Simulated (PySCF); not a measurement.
**Frontier levels across methods**

C3H7NO2.
Cartesian coordinates in Å at the PBE0-D3(BJ)/def2-SVP level; atoms count from 1:
```xyz
13
C3H7NO2 angstrom
C     -0.884   -0.696   -0.532
C     -0.073    0.524   -0.915
C      1.420    0.265   -0.989
N     -0.304    1.609    0.113
O     -0.673    2.686   -0.290
O     -0.083    1.325    1.268
H     -0.566   -1.072    0.450
H     -1.959   -0.467   -0.491
H     -0.731   -1.487   -1.281
H     -0.440    0.972   -1.848
H      1.624   -0.489   -1.764
H      1.790   -0.113   -0.025
H      1.971    1.181   -1.247
```

Basis pcSseg-1 throughout (PySCF), one geometry. The structure is a single PBE0-D3(BJ)/def2-SVP conformer in the gas phase; no vibrational or solvent corrections.

Q: How do the orbital energies, the gap and the dipole change with the method?

A: 
```
  method           kind  HOMO (eV)  LUMO (eV)  gap (eV)  μ (D)  SCF cycles
   B97-D            GGA      -6.71      -2.65      4.06   3.59          16
     KT3            GGA      -6.82      -2.59      4.23   3.51          16
     KT2            GGA      -6.85      -2.59      4.26   3.57          16
   B3LYP  global hybrid      -8.22      -1.87      6.35   3.77          15
    PBE0  global hybrid      -8.52      -1.59      6.93   3.81          15
mPW1PW91  global hybrid      -8.57      -1.63      6.94   3.83          15
```

The HOMO spans 1.86 eV, from B97-D down to mPW1PW91, and the gap runs from 4.06 eV (B97-D) to 6.94 eV (mPW1PW91). Over the methods B97-D (0 %), KT3 (0 %), KT2 (0 %), B3LYP (20 %), PBE0 (25 %), mPW1PW91 (25 %), a straight line through the gap against the share of exact exchange rises by 1.10 eV for each 10 % (correlation coefficient 0.999). The dipole ranges from 3.51 D (KT3) to 3.83 D (mPW1PW91). This basis has no diffuse functions.

Wall time of the runs with 13 atoms in the input: PBE0/pcSseg-1 NMR shielding, 7.8 s; B3LYP/pcSseg-1 NMR shielding, 7.9 s; mPW1PW91/pcSseg-1 NMR shielding, 8 s; KT3/pcSseg-1 NMR shielding, 14 s; B97-D/pcSseg-1 NMR shielding, 14 s; KT2/pcSseg-1 NMR shielding, 14 s. They ran on one thread of Arm Neoverse V2. The times give a sense of scale, and aren't a controlled comparison. The hosts were shared with other jobs, which can slow a run.
